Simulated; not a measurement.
Breaking the N1–H2 bond in NH2 (SMILES [NH2]) (multiplicity 2 held, fragments rigid). Energies count from the point at 1.028 Å.
Geometry at that point (charge 0, multiplicity 2):
```xyz
3

N     -0.00062     0.14187     0.00000
H     -0.80404    -0.50008     0.00000
H      0.80839    -0.49301     0.00000
```

R- and RO- levels are restricted; in cc, def2 and unpolarised 6-31G sets they are followed outwards from rest. Unrestricted levels (U-) break spin symmetry where that is lower. Active spaces are followed from a long bond inwards. Levels need not reach the same state.

Cores are frozen in the correlated methods.

Programs: an electronic-structure code. Each number belongs to the level named beside it.

| level | energy at R = 3.291 Å (kJ/mol) |
|---|---|
| U-PBE/cc-pVTZ | 414.5 |
| U-r2SCAN/cc-pVTZ | 410.7 |
| U-wB97X-V/cc-pVTZ | 413.0 |
| RO-MP2/cc-pVTZ | 582.9 |
| U-MP2/cc-pVTZ | 400.2 |
| U-CCSD(T)/cc-pVTZ | 401.3 |
| CASSCF(3,3)/cc-pVTZ | ___ |
| SC-NEVPT2 on CASSCF(3,3)/cc-pVTZ | 396.8 |
| FIC-MRCISD+Q on CASSCF(3,3)/cc-pVTZ | 398.3 |

Some entries are withheld; supply them.


- CASSCF(3,3)/cc-pVTZ, energy at R = 3.291 Å (kJ/mol): 334.6

Doubts at one or more of the structures used: a spin-contaminated determinant (U-PBE/cc-pVTZ, U-r2SCAN/cc-pVTZ, U-wB97X-V/cc-pVTZ, U-MP2/cc-pVTZ, U-CCSD(T)/cc-pVTZ); a restricted determinant that unrestricted orbitals would lower (RO-MP2/cc-pVTZ).
